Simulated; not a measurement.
# Molecular dynamics of AlH3NO

Input:

```yaml
crystal:
  periodic: [false, false, false]
  atoms:
    - { symbol: "N", position_ang: [-0.708241, 0.265302, -0.577734] }
    - { symbol: Al, position_ang: [0.500582, -0.161092, 0.694893] }
    - { symbol: O, position_ang: [1.280438, -1.570859, 0.156317] }
    - { symbol: H, position_ang: [-0.82583, 1.19068, -1.009163] }
    - { symbol: H, position_ang: [-0.987797, -0.467822, -1.242905] }
    - { symbol: H, position_ang: [0.740838, 0.743781, 1.978592] }
magnetization:
  spin_polarized: true
  initial_magnetization: 1
basis:
  gaussian: { orbitals: def2-SVP }
hamiltonian:
  xc: lda
md:
  timestep: 0.5
  n_steps: 150
  ensemble: nve_milne
  temperature: 400.0
  initial_velocities: maxwell_boltzmann
  seed: 843718
```

Launched with:

```bash
$ dft run input.yaml --threads 1 --pin off --max-ram 2048MiB --backend cpu --events-out ev --progress --plain --runs-dir out
```

It starts from a relaxed structure.

Output, in part (one step line in 6, the closing report, with atoms numbered from 0):

```
md step     0: t =     0.00 fs  T =   400.0 K  F+E_penalty+E_count = -10121.13202373 eV  E_kin = 0.206816 eV  conserved = -10120.92520774 eV  (115 SCF iters)
md step     6: t =     3.00 fs  T =   314.0 K  F+E_penalty+E_count = -10121.08755109 eV  E_kin = 0.162344 eV  conserved = -10120.92520740 eV  (35 SCF iters)
md step    12: t =     6.00 fs  T =   260.7 K  F+E_penalty+E_count = -10121.05998656 eV  E_kin = 0.134789 eV  conserved = -10120.92519791 eV  (39 SCF iters)
md step    18: t =     9.00 fs  T =   246.7 K  F+E_penalty+E_count = -10121.05275844 eV  E_kin = 0.127553 eV  conserved = -10120.92520563 eV  (37 SCF iters)
md step    24: t =    12.00 fs  T =   139.9 K  F+E_penalty+E_count = -10120.99755484 eV  E_kin = 0.072350 eV  conserved = -10120.92520496 eV  (36 SCF iters)
md step    30: t =    15.00 fs  T =    95.7 K  F+E_penalty+E_count = -10120.97470402 eV  E_kin = 0.049505 eV  conserved = -10120.92519885 eV  (39 SCF iters)
md step    36: t =    18.00 fs  T =   106.3 K  F+E_penalty+E_count = -10120.98014979 eV  E_kin = 0.054941 eV  conserved = -10120.92520847 eV  (36 SCF iters)
md step    42: t =    21.00 fs  T =    73.1 K  F+E_penalty+E_count = -10120.96301372 eV  E_kin = 0.037804 eV  conserved = -10120.92520989 eV  (32 SCF iters)
md step    48: t =    24.00 fs  T =   110.3 K  F+E_penalty+E_count = -10120.98221789 eV  E_kin = 0.057017 eV  conserved = -10120.92520117 eV  (42 SCF iters)
md step    54: t =    27.00 fs  T =   178.4 K  F+E_penalty+E_count = -10121.01746334 eV  E_kin = 0.092257 eV  conserved = -10120.92520658 eV  (40 SCF iters)
md step    60: t =    30.00 fs  T =   188.8 K  F+E_penalty+E_count = -10121.02282648 eV  E_kin = 0.097615 eV  conserved = -10120.92521162 eV  (39 SCF iters)
md step    66: t =    33.00 fs  T =   238.4 K  F+E_penalty+E_count = -10121.04848200 eV  E_kin = 0.123274 eV  conserved = -10120.92520818 eV  (37 SCF iters)
md step    72: t =    36.00 fs  T =   297.8 K  F+E_penalty+E_count = -10121.07917410 eV  E_kin = 0.153965 eV  conserved = -10120.92520879 eV  (37 SCF iters)
md step    78: t =    39.00 fs  T =   281.5 K  F+E_penalty+E_count = -10121.07077091 eV  E_kin = 0.145560 eV  conserved = -10120.92521130 eV  (39 SCF iters)
md step    84: t =    42.00 fs  T =   291.3 K  F+E_penalty+E_count = -10121.07583320 eV  E_kin = 0.150626 eV  conserved = -10120.92520710 eV  (34 SCF iters)
md step    90: t =    45.00 fs  T =   324.3 K  F+E_penalty+E_count = -10121.09285407 eV  E_kin = 0.167651 eV  conserved = -10120.92520340 eV  (36 SCF iters)
md step    96: t =    48.00 fs  T =   238.3 K  F+E_penalty+E_count = -10121.04839913 eV  E_kin = 0.123191 eV  conserved = -10120.92520824 eV  (36 SCF iters)
md step   102: t =    51.00 fs  T =   193.1 K  F+E_penalty+E_count = -10121.02503180 eV  E_kin = 0.099822 eV  conserved = -10120.92520965 eV  (35 SCF iters)
md step   108: t =    54.00 fs  T =   186.5 K  F+E_penalty+E_count = -10121.02161554 eV  E_kin = 0.096409 eV  conserved = -10120.92520679 eV  (34 SCF iters)
md step   114: t =    57.00 fs  T =   120.7 K  F+E_penalty+E_count = -10120.98760417 eV  E_kin = 0.062397 eV  conserved = -10120.92520750 eV  (34 SCF iters)
md step   120: t =    60.00 fs  T =   146.5 K  F+E_penalty+E_count = -10121.00095359 eV  E_kin = 0.075747 eV  conserved = -10120.92520655 eV  (33 SCF iters)
md step   126: t =    63.00 fs  T =   205.1 K  F+E_penalty+E_count = -10121.03124880 eV  E_kin = 0.106043 eV  conserved = -10120.92520603 eV  (33 SCF iters)
md step   132: t =    66.00 fs  T =   176.8 K  F+E_penalty+E_count = -10121.01661086 eV  E_kin = 0.091402 eV  conserved = -10120.92520894 eV  (33 SCF iters)
md step   138: t =    69.00 fs  T =   240.6 K  F+E_penalty+E_count = -10121.04962036 eV  E_kin = 0.124413 eV  conserved = -10120.92520773 eV  (32 SCF iters)
md step   144: t =    72.00 fs  T =   235.4 K  F+E_penalty+E_count = -10121.04690182 eV  E_kin = 0.121691 eV  conserved = -10120.92521066 eV  (32 SCF iters)
md step   150: t =    75.00 fs  T =   156.4 K  F+E_penalty+E_count = -10121.00608629 eV  E_kin = 0.080877 eV  conserved = -10120.92520952 eV  (109 SCF iters)
Total energy: -10121.00612060 eV, -371.9401146677 hartree
Atom 0 at    -0.727581     0.338044    -0.561720 Å, force    -0.073444    -0.345485     0.369537 eV/Å
Atom 1 at     0.472563    -0.196447     0.661818 Å, force     0.622412     0.758287     1.171097 eV/Å
Atom 2 at     1.348261    -1.566880     0.192088 Å, force    -0.170129    -0.099292    -0.137912 eV/Å
Atom 3 at    -0.543827     1.020291    -1.288482 Å, force     0.081156     0.439515    -0.423981 eV/Å
Atom 4 at    -1.343940    -0.390194    -0.917783 Å, force    -0.314977    -0.264505    -0.344045 eV/Å
Atom 5 at     0.757238     0.708932     2.027834 Å, force    -0.145018    -0.488520    -0.634696 eV/Å
Dipole moment:    -0.502083     0.361315    -0.294794 e Å
```

The run went to its last step. The conserved energy stayed within 0.0032 meV per atom of its start (net change -0.00033 meV per atom), so the integration is sound. Over the second half the temperature averaged 0.54 of the 400 K drawn at the start: a run that starts near a minimum puts about half its kinetic energy into the potential. A run of 0.075 ps of so small a system gives no equilibrium averages.

The same pairs are bonded in the first frame and the last. Pairs count as bonded within 1.25 times the sum of covalent radii (0.12 Å more for H–H).

Last frame:

```xyz
6
Properties=species:S:1:pos:R:3
N -0.728 0.338 -0.562
Al 0.473 -0.196 0.662
O 1.348 -1.567 0.192
H -0.544 1.020 -1.288
H -1.344 -0.390 -0.918
H 0.757 0.709 2.028
```

Run time: 4.5 min on 1 thread of Arm Neoverse N1, with other jobs on the host, peak memory 0.12 GiB.
